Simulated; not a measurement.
By single points with PBE-D3(BJ)/def2-TZVP it is the lowest of the spin states computed. This state lies 0.03 eV below the relaxed state of multiplicity 5.

Cartesian coordinates (Å):
```xyz
19

Co    -0.0001     0.0001     0.0000
O      1.9107    -0.0254    -0.1323
H      2.4263     0.8027    -0.0163
H      2.4830    -0.7826     0.1165
O      0.1195     1.9115     0.0357
H     -0.1324     2.4781     0.7962
H     -0.0008     2.4308    -0.7895
O      0.0390    -0.1295     1.9108
H      0.7986     0.1243     2.4776
H     -0.7862    -0.0173     2.4318
O     -1.9108     0.0256     0.1324
H     -2.4832     0.7827    -0.1167
H     -2.4264    -0.8025     0.0166
O     -0.1196    -1.9114    -0.0356
H      0.0007    -2.4306     0.7896
H      0.1322    -2.4780    -0.7961
O     -0.0391     0.1296    -1.9107
H      0.7861     0.0176    -2.4317
H     -0.7988    -0.1243    -2.4776
```
Charge +3, spin multiplicity 1.

Question: What charge on the central atom (Mulliken), vertical ionisation energy (Delta-SCF) and LUMO does PBE-D3(BJ)/def2-TZVP // r2SCAN-D4/def2-SVP run with an electronic-structure code give?

Answer: 
- charge on the central atom (Mulliken): 0.27 e
- vertical ionisation energy (Delta-SCF): 24.24 eV
- LUMO: -19.22 eV
